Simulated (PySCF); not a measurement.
Species: C5H8O.
SMILES with atom numbers: `[CH2:1]1[CH2:2][C@@H:3]2[O:4][C@@H:5]2[CH2:6]1`

Probes without a nucleus sit at each ring's centroid and 1 Å off its mean plane on both sides; NICS is minus the shielding there, NICSzz its component along the normal. Level: GIAO KT3/pcSseg-2 (PySCF, non-relativistic, gas phase) on the PBE0-D3(BJ)/def2-SVP geometry, one conformer.

Ring bond lengths (Å): C1–C2 1.538, C2–C3 1.509, C3–C5 1.464, C5–C6 1.509, C6–C1 1.538; C3–O4 1.417, O4–C5 1.418, C5–C3 1.464.

Give the NICS values of each ring in ppm.

```
          ring                                             type  NICS(0)  NICS(1), two faces  NICS(1)zz, two faces  rms pucker (Å)  centre to ring atoms, mean (Å)
C1–C2–C3–C5–C6   5-membered carbocycle; formal bonds all single     -9.4         -3.0 / -7.4           -5.1 / -3.1            0.13                            1.27
      C3–O4–C5  3-membered ring with O; formal bonds all single    -49.1         -6.3 / -9.1         -23.4 / -26.7            0.00                            0.83
```

What can be read from them?

- C1–C2–C3–C5–C6: mean NICS(1)zz -4.1 ppm, shielded. C1, C2, C3, C5, C6 have four or more neighbours, and the NICS criterion for π rings isn't applied.
- C3–O4–C5: mean NICS(1)zz -25.0 ppm, shielded. C3, C5 have four or more neighbours; no verdict on aromaticity is drawn. The two faces differ by 3.3 ppm, so no symmetry operation interchanges them. NICS(0) lies 41 ppm below the mean NICS(1).

What is the mean of the two in-plane components of NICS at the first NICS(1) probe listed for ring C1–C2–C3–C5–C6, 1 Å off the ring?

The isotropic value is a third of the trace: (3 × -3.0 − (-5.1))/2 = -2.0 ppm.

How shielded are the nuclei of the rings and their hydrogens (means over atoms taken as equivalent)?

| atoms | environment | σ isotropic (ppm) | principal values of the symmetric part, first atom (ppm) |
| --- | --- | --- | --- |
| C1 | ring CH2 carbon | 158.5 | 137.1, 164.1, 174.3 |
| C2 (×2) | ring CH2 carbon | 149.7 | 131.9, 151.6, 165.7 |
| C3 (×2) | sp3 carbon bound to oxygen | 125.3 | 80.1, 123.4, 172.2 |
| O4 | epoxide oxygen | 293.0 | 157.7, 349.3, 371.9 |
| H on C1 | methylene hydrogen | 29.97 | 25.2, 27.9, 36.8 |
| H on C1 | methylene hydrogen | 29.89 | 25.9, 26.7, 37.0 |
| H on C2 (×2) | methylene hydrogen | 29.95 | 25.4, 27.4, 37.0 |
| H on C2 (×2) | methylene hydrogen | 29.41 | 25.5, 27.0, 35.7 |
| H on C3 (×2) | methine hydrogen | 28.21 | 22.1, 26.0, 36.6 |

How do the values depend on the level or the medium?

```csv
level,"NICS(0), C1–C2–C3–C5–C6","mean NICS(1)zz, C1–C2–C3–C5–C6","NICS(0), C3–O4–C5","mean NICS(1)zz, C3–O4–C5"
"KT3/pcSseg-2, gas",-9.4,-4.1,-49.1,-25.0
"PBE0/pcSseg-1, gas",-9.1,-4.2,-48.8,-25.2
```

The geometry is the same throughout.

Wall-clock times with 14 atoms in the input: PBE0/pcSseg-1 NMR shielding, 11 s; KT3/pcSseg-2 NMR shielding, 69 s. They ran on one thread of Arm Neoverse V1. Each time covers all that its run computed. The hosts were shared, so the times are rough.
